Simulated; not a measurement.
Born–Oppenheimer molecular dynamics of CH3NaSi (6 atoms, charge 0, multiplicity 1). It starts at the highest image of a converged band, a first-order saddle point between two minima.

Level of theory: RKS PBE-D4/def2-SVP.

```yaml
ensemble: NVE (velocity Verlet)
time_step: 0.5 fs
steps_asked: 120
starting_velocities_drawn_for: 300 K
seed: 9783
```

Frames 2.5 fs apart, positions in Å.

Velocities at 30.0 fs (Å/ps):

```
Na -2.41 -1.32 -0.83
C 5.58 1.51 -7.12
Si -4.73 2.30 7.52
H 28.32 13.30 -18.73
H 70.33 -51.41 -39.77
H 21.88 -13.84 -47.16
```

```xyz
6
Properties=species:S:1:pos:R:3 time_fs=30.0 energy_less_start_eV=-0.729 T=1711
Na -1.117 -0.477 -2.066
C -0.384 -0.754 0.054
Si 0.784 0.557 -0.056
H 0.214 -1.669 0.325
H 0.895 1.848 -1.043
H 2.236 0.802 0.563
6
Properties=species:S:1:pos:R:3 time_fs=32.5 energy_less_start_eV=-0.559 T=1382
Na -1.123 -0.481 -2.068
C -0.368 -0.749 0.035
Si 0.774 0.564 -0.038
H 0.272 -1.629 0.297
H 1.038 1.699 -1.122
H 2.266 0.752 0.446
6
Properties=species:S:1:pos:R:3 time_fs=35.0 energy_less_start_eV=-0.442 T=1155
Na -1.130 -0.484 -2.071
C -0.351 -0.744 0.011
Si 0.769 0.572 -0.021
H 0.304 -1.587 0.316
H 1.104 1.535 -1.172
H 2.259 0.672 0.345
6
Properties=species:S:1:pos:R:3 time_fs=37.5 energy_less_start_eV=-0.435 T=1141
Na -1.138 -0.488 -2.074
C -0.333 -0.739 -0.017
Si 0.769 0.581 -0.004
H 0.310 -1.558 0.387
H 1.090 1.396 -1.223
H 2.242 0.564 0.286
6
Properties=species:S:1:pos:R:3 time_fs=40.0 energy_less_start_eV=-0.582 T=1425
Na -1.147 -0.492 -2.078
C -0.315 -0.738 -0.048
Si 0.772 0.590 0.011
H 0.278 -1.536 0.501
H 1.009 1.307 -1.298
H 2.244 0.437 0.278
6
Properties=species:S:1:pos:R:3 time_fs=42.5 energy_less_start_eV=-0.722 T=1696
Na -1.155 -0.496 -2.083
C -0.296 -0.743 -0.077
Si 0.779 0.601 0.024
H 0.189 -1.502 0.630
H 0.880 1.263 -1.384
H 2.261 0.306 0.313
6
Properties=species:S:1:pos:R:3 time_fs=45.0 energy_less_start_eV=-0.700 T=1652
Na -1.165 -0.500 -2.088
C -0.277 -0.755 -0.102
Si 0.788 0.612 0.035
H 0.045 -1.449 0.745
H 0.733 1.244 -1.447
H 2.266 0.194 0.371
6
Properties=species:S:1:pos:R:3 time_fs=47.5 energy_less_start_eV=-0.558 T=1380
Na -1.176 -0.504 -2.094
C -0.257 -0.773 -0.119
Si 0.800 0.624 0.043
H -0.132 -1.389 0.827
H 0.603 1.236 -1.459
H 2.241 0.121 0.431
6
Properties=species:S:1:pos:R:3 time_fs=50.0 energy_less_start_eV=-0.395 T=1064
Na -1.187 -0.507 -2.102
C -0.239 -0.793 -0.128
Si 0.813 0.634 0.048
H -0.316 -1.337 0.867
H 0.521 1.234 -1.417
H 2.189 0.099 0.484
6
Properties=species:S:1:pos:R:3 time_fs=52.5 energy_less_start_eV=-0.273 T=828
Na -1.198 -0.511 -2.110
C -0.224 -0.812 -0.127
Si 0.824 0.642 0.050
H -0.480 -1.303 0.862
H 0.509 1.247 -1.342
H 2.139 0.126 0.529
6
Properties=species:S:1:pos:R:3 time_fs=55.0 energy_less_start_eV=-0.283 T=848
Na -1.210 -0.514 -2.118
C -0.213 -0.827 -0.118
Si 0.832 0.647 0.050
H -0.604 -1.297 0.819
H 0.572 1.288 -1.268
H 2.129 0.197 0.578
6
Properties=species:S:1:pos:R:3 time_fs=57.5 energy_less_start_eV=-0.518 T=1301
Na -1.223 -0.517 -2.127
C -0.205 -0.835 -0.105
Si 0.836 0.647 0.050
H -0.681 -1.329 0.762
H 0.702 1.369 -1.233
H 2.174 0.309 0.639
```

Of the whole run (60 fs, mean temperature of the second half 1306 K): The conserved energy stayed within 0.16 meV per atom of its start (net change -0.16 meV per atom), so the integration is sound. The system heated up, since it started high on the potential surface and ran downhill. A run of 0.06 ps of so small a system gives no equilibrium averages. The orbitals stay closed-shell, which can raise the energy where a bond breaks towards radicals; this wasn't checked here.

Run time: 6.8 min on 1 CPU thread of a shared host.
